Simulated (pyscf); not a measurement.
Structures and frequencies: ωB97X-D3(BJ)/def2-SVP in PySCF. Correlated levels are frozen-core, on RHF or UHF. ΔMP2 is the change of the MP2 total energy from the triple- to the quadruple-zeta basis.

Question: What is the homolytic dissociation enthalpy (298 K, CCSD(T)/def2-TZVPP + ΔMP2(QZVPP)) of the O–Si bond of F–C:–O–SiH₃ [singlet], to O=C•–F + SiH₃•?

Answer: O–Si to O=C•–F + SiH₃•: 252.5 kJ/mol. The radicals are drawn with the spin at the cut bond; how far it spreads was not checked. Other isomers of F–C:–O–SiH₃ [singlet] were not searched in full and may lie lower. The CCSD(T) − MP2 part came from the unnamed code, without density fitting, on the same reference.
